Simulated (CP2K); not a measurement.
**[CF3]+ (SMILES F[C+](F)F) at B3LYP/6-31G(d) (spherical functions)**

What is the vertical ionisation energy of [CF3]+ at B3LYP/6-31G* (spherical functions)? 

Program for the calculation: CP2K 2026.2.

2 further runs of the same task are left out: 1 that didn't finish, 1 set aside as unsound or not needed. Runs told in other sessions of the task aren't counted.

**1. The system as given**

[CF3]+: 4 atoms, total charge +1, spin state singlet. As SMILES, `F[C+](F)F`. Geometry: relaxed at PBE0-D4/def2-TZVP.

Bond lengths: F1–C2 1.230 Å, C2–F3 1.230 Å, C2–F4 1.230 Å. Angles: F1–C2–F3 120.0°, F1–C2–F4 120.0°, F3–C2–F4 120.0°.

**2. A single-point energy at B3LYP/6-31G(d) (spherical functions)**

Input file qs.inp:

```
&GLOBAL
   PROJECT_NAME qs
   RUN_TYPE ENERGY
   PRINT_LEVEL MEDIUM
&END GLOBAL

&FORCE_EVAL
   METHOD QUICKSTEP
   &DFT
      BASIS_SET_FILE_NAME ./6_31gs.basis
      POTENTIAL_FILE_NAME POTENTIAL
      CHARGE 1
      # Quickstep
      &QS
         METHOD GAPW
         EPS_DEFAULT 1.0E-10
      &END QS
      # real-space grids
      &MGRID
         CUTOFF 280
         REL_CUTOFF 50
         NGRIDS 4
      &END MGRID
      # isolated system
      &POISSON
         PERIODIC NONE
         POISSON_SOLVER MULTIPOLE
      &END POISSON
      # SCF settings
      &SCF
         SCF_GUESS ATOMIC
         EPS_SCF 1.0E-07
         MAX_SCF 150
         ADDED_MOS 3
         &DIAGONALIZATION
            ALGORITHM STANDARD
         &END DIAGONALIZATION
         &MIXING
            METHOD DIRECT_P_MIXING
            ALPHA 0.4
         &END MIXING
      &END SCF
      &XC
         &XC_FUNCTIONAL
            &HYB_GGA_XC_B3LYP
            &END HYB_GGA_XC_B3LYP
         &END XC_FUNCTIONAL
         # exact exchange
         &HF
            FRACTION 0.2
            &SCREENING
               EPS_SCHWARZ 1.0E-10
            &END SCREENING
            &MEMORY
               MAX_MEMORY 1050
            &END MEMORY
         &END HF
      &END XC
      # extra output
      &PRINT
         &MOMENTS
            PERIODIC F
            REFERENCE COM
            MAX_MOMENT 1
         &END MOMENTS
         &MO ON
            ENERGIES T
            OCCUPATION_NUMBERS T
            NDIGITS 6
            &EACH
               QS_SCF 0
            &END EACH
            ADD_LAST NUMERIC
         &END MO
         &LOWDIN ON
         &END LOWDIN
         &HIRSHFELD OFF
         &END HIRSHFELD
      &END PRINT
   &END DFT
   # atoms, cell and kinds
   &SUBSYS
      # box in angstrom
      &CELL
         ABC 8.3 9.1 8.6
         PERIODIC NONE
      &END CELL
      &COORD
         SCALED T
         F    0.57880120   0.48110989   0.59136047
         C    0.49463253   0.49370330   0.47445349
         F    0.42119880   0.38673626   0.42336047
         F    0.48390964   0.61326374   0.40863953
      &END COORD
      &KIND F
         BASIS_SET 6-31Gs
         POTENTIAL ALL
         LEBEDEV_GRID 194
         RADIAL_GRID 100
      &END KIND
      &KIND C
         BASIS_SET 6-31Gs
         POTENTIAL ALL
         LEBEDEV_GRID 194
         RADIAL_GRID 100
      &END KIND
   &END SUBSYS
&END FORCE_EVAL
```

On the command line:

```sh
$ OMP_NUM_THREADS=1 cp2k.psmp -i qs.inp -o qs.out
```

Output (excerpt; [...] marks lines left out):

```text
CP2K| version string:                                       CP2K version 2026.2
[...]
 GLOBAL| Method name                                                        CP2K
[...]
 GLOBAL| Run type                                                         ENERGY
[...]
 DFT| Spin restricted Kohn-Sham (RKS) calculation                            RKS
 DFT| Multiplicity                                                             1
[...]
 DFT| Charge                                                                   1
[...]
 FUNCTIONAL| HYB_GGA_XC_B3LYP:
[...]
 QS| Method:                                                                GAPW
[...]
 QS| Density cutoff [a.u.]:                                                140.0
[...]
 QS| Relative density cutoff [a.u.]:                                        25.0
[...]
                             - Atoms:                                          4
[...]
                             - Spherical basis functions:                     56
[...]
 Number of electrons:                                                         32
[...]
     1 P_Mix/Diag. 0.40E+00    1.3     0.68104137      -332.5799655693 -3.33E+02
[...]
    12 DIIS/Diag.  0.24E-06    0.6     0.00000010      -337.2220592123 -9.15E-12
  *** SCF run converged in    12 steps ***
[...]
  Overlap energy of the core charge distribution:               0.00000115046208
  Self energy of the core charge distribution:               -342.80291567344574
  Core Hamiltonian energy:                                    -21.76430703865870
  Hartree energy:                                              45.10759370723748
  Exchange-correlation energy:                                 -9.89817216041501
  Hartree-Fock Exchange energy:                                -7.00242961136053
[...]
                     Mulliken Population Analysis
 #  Atom  Element  Kind  Atomic population                           Net charge
       1     F        1          9.007470                             -0.007470
       2     C        2          4.977883                              1.022117
       3     F        1          9.007393                             -0.007393
       4     F        1          9.007254                             -0.007254
 # Total charge                             32.000000                  1.000000
[...]
  Dipole moment [Debye]
    X=  0.8928021E-03 Y= -0.5353396E-03 Z=  0.1522936E-02  Total=      0.0018447
 ENERGY| Total FORCE_EVAL ( QS ) energy [hartree]           -337.222059212289651
[...]
```

Run time: 8.7 s. Hardware: 1 thread of Arm Neoverse V2, shared host; peak memory 0.44 GiB.

**3. Doublet [CF3]2+, same level**

Input file gas.inp:

```
&GLOBAL
  PROJECT gas
  RUN_TYPE ENERGY
  PRINT_LEVEL MEDIUM
&END GLOBAL
&FORCE_EVAL
  METHOD QS
  &DFT
    BASIS_SET_FILE_NAME ./6_31gs.basis
    POTENTIAL_FILE_NAME POTENTIAL
    CHARGE 2
    MULTIPLICITY 2
    UKS T
    ! Quickstep
    &QS
      METHOD GAPW
      EPS_DEFAULT 1.0E-10
    &END QS
    ! plane-wave cutoff in Ry
    &MGRID
      CUTOFF 280
      REL_CUTOFF 50
      NGRIDS 4
    &END MGRID
    &POISSON
      PERIODIC NONE
      POISSON_SOLVER MULTIPOLE
    &END POISSON
    &SCF
      SCF_GUESS ATOMIC
      EPS_SCF 1.0E-06
      MAX_SCF 60
      ADDED_MOS 3
      &DIAGONALIZATION
        ALGORITHM STANDARD
      &END DIAGONALIZATION
      &MIXING
        METHOD DIRECT_P_MIXING
        ALPHA 0.4
      &END MIXING
    &END SCF
    &XC
      &XC_FUNCTIONAL
        &HYB_GGA_XC_B3LYP
        &END HYB_GGA_XC_B3LYP
      &END XC_FUNCTIONAL
      ! exact exchange
      &HF
        FRACTION 0.2
        &SCREENING
          EPS_SCHWARZ 1.0E-10
        &END SCREENING
        &MEMORY
          MAX_MEMORY 1050
        &END MEMORY
      &END HF
    &END XC
    ! extra output
    &PRINT
      &MOMENTS
        PERIODIC F
        REFERENCE COM
        MAX_MOMENT 1
      &END MOMENTS
      &MO ON
        ENERGIES T
        OCCUPATION_NUMBERS T
        NDIGITS 6
        &EACH
          QS_SCF 0
        &END EACH
        ADD_LAST NUMERIC
      &END MO
      &LOWDIN ON
      &END LOWDIN
      &HIRSHFELD OFF
      &END HIRSHFELD
    &END PRINT
  &END DFT
  ! atoms, cell and kinds
  &SUBSYS
    ! vacuum box
    &CELL
      ABC 8.3 9.1 8.6
      PERIODIC NONE
    &END CELL
    &COORD
      UNIT bohr
      F      1.3201627    -0.2165626     1.8999306
      C      0.0000000     0.0000000     0.0000000
      F     -1.1517881    -1.8394594    -0.8303457
      F     -0.1681856     2.0560220    -1.0695850
    &END COORD
    &TOPOLOGY
      &CENTER_COORDINATES
      &END CENTER_COORDINATES
    &END TOPOLOGY
    &KIND F
      BASIS_SET 6-31Gs
      POTENTIAL ALL
      LEBEDEV_GRID 194
      RADIAL_GRID 100
    &END KIND
    &KIND C
      BASIS_SET 6-31Gs
      POTENTIAL ALL
      LEBEDEV_GRID 194
      RADIAL_GRID 100
    &END KIND
  &END SUBSYS
&END FORCE_EVAL
```

On the command line:

```sh
$ OMP_NUM_THREADS=1 cp2k.psmp -i gas.inp > gas.out 2>&1
```

Output (excerpt; [...] marks lines left out):

```text
CP2K| version string:                                       CP2K version 2026.2
[...]
 GLOBAL| Method name                                                        CP2K
[...]
 GLOBAL| Run type                                                         ENERGY
[...]
 DFT| Spin unrestricted (spin-polarized) Kohn-Sham calculation               UKS
 DFT| Multiplicity                                                             2
[...]
 DFT| Charge                                                                   2
[...]
 FUNCTIONAL| HYB_GGA_XC_B3LYP:
[...]
 QS| Method:                                                                GAPW
[...]
 QS| Density cutoff [a.u.]:                                                140.0
[...]
 QS| Relative density cutoff [a.u.]:                                        25.0
[...]
                             - Atoms:                                          4
[...]
                             - Spherical basis functions:                     56
[...]
 Number of electrons:                                                         16
[...]
     1 P_Mix/Diag. 0.40E+00    1.8     0.34043899      -326.0696059069 -3.26E+02
[...]
    20 DIIS/Diag.  0.67E-06    1.1     0.00000017      -336.3024471160 -7.63E-11
  *** SCF run converged in    20 steps ***
[...]
  Overlap energy of the core charge distribution:               0.00000115046290
  Self energy of the core charge distribution:               -342.80291567344574
  Core Hamiltonian energy:                                    -22.76290888724311
  Hartree energy:                                              46.53858531628557
  Exchange-correlation energy:                                 -9.55698017651424
  Hartree-Fock Exchange energy:                                -6.87248363029605
[...]
  Ideal and single determinant S**2 :                    0.750000       0.754730
[...]
                     Mulliken Population Analysis
 #  Atom  Element  Kind  Atomic population (alpha,beta) Net charge  Spin moment
       1     F        1         4.542485     4.180152     0.277363     0.362333
       2     C        2         2.373212     2.458887     1.167901    -0.085675
       3     F        1         4.542152     4.180597     0.277251     0.361555
       4     F        1         4.542152     4.180364     0.277484     0.361787
 # Total charge and spin       16.000000    15.000000     2.000000     1.000000
[...]
 ENERGY| Total FORCE_EVAL ( QS ) energy [hartree]           -336.302447115955601
[...]
```

It took 23 s on 1 thread of Arm Neoverse V2, shared host; peak memory 0.53 GiB.

**4. Results**

At B3LYP/6-31G* (spherical functions):

| quantity | value |
| --- | --- |
| singlet [CF3]+: total energy | -337.22206 Eh |
| singlet [CF3]+: HOMO energy | -21.24 eV |
| singlet [CF3]+: LUMO energy | -10.59 eV |
| singlet [CF3]+: HOMO–LUMO gap | 10.65 eV |
| doublet [CF3]2+: total energy | -336.30245 Eh |
| doublet [CF3]2+: HOMO energy (highest over α and β) | -31.87 eV |
| doublet [CF3]2+: LUMO energy (lowest over α and β) | -28.81 eV |
| doublet [CF3]2+: ⟨S²⟩ | 0.755 |
| vertical ionisation energy (to the doublet dication) | 25.024 eV |

What this shows: Removing an electron at fixed nuclei costs 25.02 eV (2414 kJ/mol). −ε(HOMO) before ionisation, 21.24 eV, is 3.78 eV below this ionisation energy.
